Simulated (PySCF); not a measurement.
# SO3 (sulfur trioxide) at PBE0/6-311+G(d,p)

Aim: the energy change on altering one bond length of SO3 (sulfur trioxide) at PBE0/6-311+G**, from 2 runs. The job is set up through a Python script.

The calculation is run with PySCF 2.14.0.

6 further runs of the same task are left out: 2 that didn't finish, 4 set aside as unsound or not needed.

## (1) The system as given

SO3 has 4 atoms, charge 0, and is taken as a singlet. SMILES: `O=S(=O)=O`. Geometry: relaxed at PBE0-D4/def2-TZVP.

Bond lengths: O1–S2 1.419 Å, S2–O3 1.419 Å, S2–O4 1.419 Å. Angles: O1–S2–O3 120.0°, O1–S2–O4 120.0°, O3–S2–O4 120.0°.

## (2) A single-point energy at PBE0/6-311+G(d,p)

The input, run.py:

```python
from pyscf import gto, dft

mol = gto.Mole()
mol.atom = 'O -1.121570 -0.684610 0.536720; S 0.000010 -0.000030 -0.000040; O 1.308940 -0.327680 0.440460; O -0.187380 1.012320 -0.977150'
mol.spin = 0
mol.verbose = 3
mol.basis = '6-311+g**'
mol.max_memory = 1860
mol.build()

myscf = dft.RKS(mol)
myscf.xc = 'pbe0'
myscf.conv_tol = 1e-10
myscf.grids.level = 5
myscf.kernel()
if not myscf.converged:
    myscf = myscf.newton().run(myscf.mo_coeff, myscf.mo_occ)

energy = myscf.e_tot
print('E(%s) = %.9f' % ('PBE0', energy))
```

On the command line:

```sh
OMP_NUM_THREADS=1 python run.py
```

Output:

```text
converged SCF energy = -623.469626296227
E(PBE0) = -623.469626296
```

Run time: 14 s. Hardware: 1 thread of Arm Neoverse V1, shared host; peak memory 0.48 GiB.

## (3) The distorted shape at the same level

The input, geometry.xyz:

```xyz
4
O3S
O     -2.467478    -1.506113     1.180838
S      0.000010    -0.000030    -0.000040
O      1.308940    -0.327680     0.440460
O     -0.187380     1.012320    -0.977150
```

The input, job.py:

```python
from pyscf import gto, dft

mol = gto.Mole()
mol.atom = 'geometry.xyz'
mol.verbose = 3
mol.charge = 0
mol.max_memory = 1860
mol.basis = '6-311+g**'
mol.build()

mf = dft.RKS(mol, xc='pbe0')
mf.grids.level = 5
mf.conv_tol = 1e-10
mf.kernel()
if not mf.converged:
    mf = mf.newton().run(mf.mo_coeff, mf.mo_occ)

energy = mf.e_tot
print('E(%s) = %.9f' % ('PBE0', energy))
```

On the command line:

```sh
OMP_NUM_THREADS=1 python job.py
```

Output:

```text
converged SCF energy = -623.25771688164
E(PBE0) = -623.257716882
```

It took 20 s on 1 thread of Arm Neoverse V1, shared host; peak memory 0.48 GiB.

## (4) Outcome

At PBE0/6-311+G**:

| quantity | value |
| --- | --- |
| first shape: total energy | -623.46963 Eh |
| first shape: dipole moment | 0.00 D |
| first shape: HOMO energy | -10.11 eV |
| first shape: LUMO energy | -2.74 eV |
| first shape: HOMO–LUMO gap | 7.37 eV |
| distorted shape: total energy | -623.25772 Eh |
| distorted shape: dipole moment | 0.14 D |
| distorted shape: HOMO energy | -10.14 eV |
| distorted shape: LUMO energy | -7.28 eV |
| distorted shape: HOMO–LUMO gap | 2.86 eV |
| energy change with the O1–S2 bond stretched from 1.419 to 3.123 Å | 5.766 eV |

One bond (distorted shape) is far stretched, which a spin-restricted single reference describes badly; a broken-symmetry solution may lie lower. With the O1–S2 bond stretched from 1.419 to 3.123 Å the energy rises by 5.77 eV (133 kcal/mol). The first shape isn't relaxed at this level, so the change isn't measured from a minimum. A restricted reference can't describe the breaking bond well at this length. Mulliken charges (distorted shape) run from -0.21 on O4 to +0.50 on S2; in a basis this large or diffuse they mean little.
